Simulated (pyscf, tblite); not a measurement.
**Routes from H₂B–PH₂**

Candidate steps break at most two bonds and form at most two. Each was searched with GFN2-xTB (tblite) first. Optimised with ωB97X-D3(BJ)/def2-SVP in PySCF. Correlated levels are frozen-core, on RHF or UHF. ΔMP2 is the change of the MP2 total energy from the triple- to the quadruple-zeta basis. Energies: CCSD(T)/def2-TZVPP + ΔMP2(QZVPP), eV, from the reactant's lowest minimum found, singlet surface.

| products | type | ΔE‡ | ΔE | ΔG‡ 298 K | ΔG‡ 900 K | ν‡ (cm⁻¹) |
|---|---|---|---|---|---|---|
| H₂B–PH₂ | concerted two-bond exchange | 1.94 | 0.00 | 1.87 | 1.92 | 858i |
| PH₃ + BH [singlet] | 1,1-elimination | 3.58 | +3.85 | – | – | 1139i |

A dash marks a saddle under its separated products, whose escape then sets the rate. Row 2: On the product side the descent ends in an adduct with a B–P contact, 0.88 eV under the separated species and 0.45 eV under the saddle at ωB97X-D3(BJ)/def2-TZVP. 

Candidates for which no direct saddle was found, with how the search ended (this doesn't prove that none exists):
- B–PH₂ + H₂: products over 85 kcal/mol up at GFN2-xTB; not searched further
- HB=PH + H₂: the saddle search ended at a point with no imaginary frequency, which is not a saddle

Plain bond fissions and candidates not yet searched are not listed, and one of them may be faster. Each barrier is that of the saddle found; lower ones may exist. The CCSD(T) − MP2 part came from the unnamed code, without density fitting, on the same reference.
